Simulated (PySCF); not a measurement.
Structure revision by computed shifts

A compound C4H8O2 gives the data below (simulated from a calculation) and was assigned the structure `CC(C)OC=O`.

13C{1H} NMR (computed): δ 71.2 (CH2, 4C).

1H NMR (400 MHz, computed): δ 3.71 (s, 8H).

Theoretical values (PySCF 2.14): J couplings at B3LYP/pcJ-1 (without the spin–dipole term), shielding tensors at PBE0/pcSseg-1 (GIAO), geometry: GFN2-xTB. One computed conformer, isolated molecule, non-relativistic Hamiltonian, equivalent nuclei averaged.

Chemical shifts δ = σref − σ; 1H (σref 31.72), 13C (σref 186.93) vs TMS, all at this level.

Question: Compare with the shifts computed for the proposed structure, pairing carbons in order of shift.

Answer: Mapped SMILES: `[CH3:1][CH:2]([CH3:3])[O:4][CH:5]=[O:6]`. Each H is labelled by its parent atom.

```csv
atom,computed for proposal,given list,difference
C5,165.3,71.2,+94.1
C2,69.6,71.2,-1.6
C1,23.5,71.2,-47.7
C3,23.5,71.2,-47.7
```

The rms difference is 57.9 ppm and the largest +94.1 ppm at C5 (ester carbonyl carbon). The proposal also would give 3 carbon signals, not 1. The carbon types in order of shift don't match either: CH, CH, CH3, CH3 for the proposal against CH2, CH2, CH2, CH2 in the data. The proposal doesn't fit.

Question: Which isomer fits?

Answer: `C1COCCO1`.

Carbon types of the structure: 4 × CH2, which accounts for all hydrogens. δC 71.2: sp3 CH2 bonded to O; deshielded by the electronegative neighbour. δH 3.71: hydrogen on an sp3 CH2 bonded to O; its carbon carries O, an electronegative neighbour.

Other isomers checked: CCC(=O)OC (rms 66.6 ppm); CC(C)C(=O)O (rms 68.0 ppm).

The data come from this structure; uniqueness wasn't tested.

Shifts are as computed. Against solution values, carbons near 30 ppm lie about +3 ppm off and those near 130 ppm about +5 ppm. Of 1211 compounds with measured shifts, 218 miss one by over three times the rms of a fit or turn the order of signals round; such compounds aren't used in these exercises.

Wall times with 14 atoms in the input: PBE0/pcSseg-1 NMR shielding (4 runs), 12 to 18 s each; B3LYP/pcJ-1 indirect spin-spin coupling, 43 s. They ran on one thread (processor not recorded). This isn't a like-for-like benchmark.
